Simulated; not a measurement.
# LA phonon frequency at L of rock-salt MgSe at several levels of theory

No measured value is used here.

```csv
level (code),value (cm⁻¹),cell (Å³/atom)
LDA,175,19.59
PBE,168,20.89
r²SCAN,179,20.48
HSE06,177,20.40
PBE0,177,20.42
```

Each level is taken at its own relaxed cell. Cutoffs and k meshes differ between the levels. The program's density-functional and Hartree–Fock values are scalar-relativistic unless marked +SOC, with PAW data made under PBE.

The program is a quantum-chemistry and plane-wave code.
